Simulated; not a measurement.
**CH6BN (SMILES CBN): RPA@PBE/cc-pVDZ**

Aim: the energy change on altering one bond length of CH6BN at RPA@PBE/cc-pVDZ, from 2 runs. 

Program for the calculation: unnamed code.

76 further runs of the same task are left out: 76 set aside as unsound or not needed.

### 1 The molecule

CH6BN has 9 atoms, charge 0, and is taken as a singlet. SMILES: `CBN`. Geometry: relaxed at PBE0-D4/def2-TZVP.

Bond lengths: C1–B2 1.568 Å, B2–N3 1.392 Å, C1–H4 1.096 Å, C1–H5 1.095 Å, C1–H6 1.094 Å, B2–H7 1.202 Å, N3–H8 1.005 Å, N3–H9 1.007 Å. Some angles: C1–B2–N3 122.0°, C1–B2–H7 121.0°, N3–B2–H7 117.0°, B2–C1–H4 110.3°, B2–C1–H5 110.4°, B2–C1–H6 114.3°, B2–N3–H8 123.2°, B2–N3–H9 123.1°, H4–C1–H5 105.5°, H4–C1–H6 108.0°.

### 2 A single-point energy at RPA@PBE/cc-pVDZ

Contents of run.yaml:

```yaml
crystal:
  periodic: [false, false, false]
  atoms:
    - {symbol: C, position_ang: [-0.665300, 0.757700, -0.590300]}
    - {symbol: B, position_ang: [0.459400, -0.282900, -0.256200]}
    - {symbol: N, position_ang: [0.592800, -0.842800, 1.010700]}
    - {symbol: H, position_ang: [-1.291900, 0.390800, -1.410600]}
    - {symbol: H, position_ang: [-0.224600, 1.692200, -0.954300]}
    - {symbol: H, position_ang: [-1.319900, 0.998900, 0.252300]}
    - {symbol: H, position_ang: [1.248800, -0.632800, -1.092800]}
    - {symbol: H, position_ang: [1.306200, -1.511000, 1.244900]}
    - {symbol: H, position_ang: [-0.016800, -0.616400, 1.779200]}
basis:
  gaussian:
    orbitals: cc-pVDZ
magnetization:
  spin_polarized: false
hamiltonian:
  xc: pbe
correlation:
  method: rpa
  frozen_orbitals: {B: 1, C: 1, H: 0, "N": 1}
accuracy: high
```

Launch:

```console
$ dft run run.yaml --threads 1 --pin off --max-ram 3480MiB --events-out events.jsonl --progress --plain --runs-dir runs
```

The program printed:

```text
Warning: RAYON_NUM_THREADS=1 ignored (pool sized by the plan → 1); use --threads N
Functional definition: PBE
  name "PBE"
  parameter kappa = 0.804
  parameter beta = 0.06672455060314922
  exchange = pbe_x(kappa = kappa, mu = beta*pi^2/3)
  correlation = pbe_c(beta = beta)
1723 factors; integrals over basis functions are off by at most 3.1e-9 eV
mean field evaluation 1: about -3286.4251 eV, gradient 7.1e1 eV
mean field evaluation 2: about -3286.4191 eV, gradient 7.1e1 eV
mean field evaluation 4: about -3296.8731 eV, gradient 1.9e1 eV
mean field evaluation 8: about -3297.7550 eV, gradient 2.4e-1 eV
mean field evaluation 16: about -3297.7551 eV, gradient 1.0e-6 eV
mean field -3297.75512380 eV, -121.1902655010 hartree, gradient 2.7e-8 eV, S^2 0.000000; 0 other end points of the search recorded, 0 dependent functions left out
3 core orbitals not correlated: weight in the atoms' cores, before any rotation towards them, 1.000 or more for the frozen orbitals, at most 0.000 for the correlated occupied ones
reference -3279.82819946 eV, -120.5314631829 hartree; 9, 9 occupied and 60, 60 virtual orbitals, 1723 factors
Total energy: -3298.49926442 eV, -121.2176121645 hartree
```

It took 5.4 s on 1 thread of Arm Neoverse V2, shared host; peak memory 0.24 GiB.

### 3 The distorted shape

Contents of run.yaml:

```yaml
crystal:
  periodic: [false, false, false]
  atoms:
    - {symbol: C, position_ang: [-1.194147, -0.363715, -0.153494]}
    - {symbol: B, position_ang: [-0.069447, -1.404315, 0.180606]}
    - {symbol: "N", position_ang: [0.063953, -1.964215, 1.447506]}
    - {symbol: H, position_ang: [-1.820747, -0.730615, -0.973794]}
    - {symbol: H, position_ang: [-0.224600, 1.692200, -0.954300]}
    - {symbol: H, position_ang: [-1.848747, -0.122515, 0.689106]}
    - {symbol: H, position_ang: [0.719953, -1.754215, -0.655994]}
    - {symbol: H, position_ang: [0.777353, -2.632415, 1.681706]}
    - {symbol: H, position_ang: [-0.545647, -1.737815, 2.216006]}
basis:
  gaussian:
    orbitals: cc-pVDZ
hamiltonian:
  xc: {name: PBE}
correlation:
  method: rpa
  frozen_orbitals: {B: 1, C: 1, H: 0, "N": 1}
accuracy: high
```

Launch:

```console
$ dft run run.yaml --threads 1 --pin off --max-ram 3480MiB --events-out events.jsonl --progress --plain --runs-dir runs
```

The program printed, shortened:

```text
Warning: RAYON_NUM_THREADS=1 ignored (pool sized by the plan → 1); use --threads N
[... 2 set-up lines as earlier in the session ...]
[...]
1706 factors; integrals over basis functions are off by at most 3.2e-9 eV
[...]
mean field -3293.40415543 eV, -121.0303703626 hartree, gradient 5.8e-8 eV, S^2 0.000000; 1 other end points of the search recorded, 0 dependent functions left out; unrestricted orbitals would lower it
[...]
unrestricted determinant -3276.77074375 eV, -120.4191037578 hartree, S^2 0.8964
3 core orbitals not correlated: weight in the atoms' cores, before any rotation towards them, 1.000 or more for the frozen orbitals, at most 0.000 for the correlated occupied ones
reference -3274.11152032 eV, -120.3213790993 hartree; 9, 9 occupied and 60, 60 virtual orbitals, 1706 factors
Total energy: -3294.21616154 eV, -121.0602110369 hartree
```

Wall time 9 s (1 thread of Arm Neoverse V2, shared host); peak memory 0.27 GiB.

### 4 Summary of results

Level: RPA@PBE/cc-pVDZ, 3 core orbitals frozen.

```
                                                         quantity          value
                                        first shape: total energy  -121.21761 Eh
                    first shape: RPA correlation energy (valence)     -686.1 mEh
                                    distorted shape: total energy  -121.06021 Eh
                distorted shape: RPA correlation energy (valence)     -738.8 mEh
energy change with the C1–H5 bond stretched from 1.095 to 2.410 Å       4.283 eV
```

With the C1–H5 bond stretched from 1.095 to 2.410 Å the energy rises by 4.28 eV (413 kJ/mol). The first shape isn't relaxed at this level, so the change isn't measured from a minimum. The restricted solution (distorted shape) is unstable to spin breaking: an unrestricted one lies lower.
